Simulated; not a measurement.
The gradient vanishes at this geometry of NH3 (point group D3h).

```xyz
4

N      0.0000     0.0000     0.0000
H      0.9964     0.0000     0.0000
H     -0.4982     0.8629     0.0000
H     -0.4982    -0.8629     0.0000
```
Charge 0, spin multiplicity 1.

Q: Minimum or saddle, according to frozen-core MP2/def2-TZVP, restricted as run?

A: First-order saddle, 831i cm⁻¹. Harmonic wavenumbers (cm⁻¹): 831i, 1595, 1595, 3648, 3865, 3865. The lowest imaginary mode moves mainly H2, H3, H4. Stepping along it and relaxing lowers the energy by 20.73 kJ/mol: the bonds are kept, in a shape that is pyramidal, angles summing to 321° (that point against this one: sorted bond angles differing by up to 13°), and the point group is then C3v (minimum).
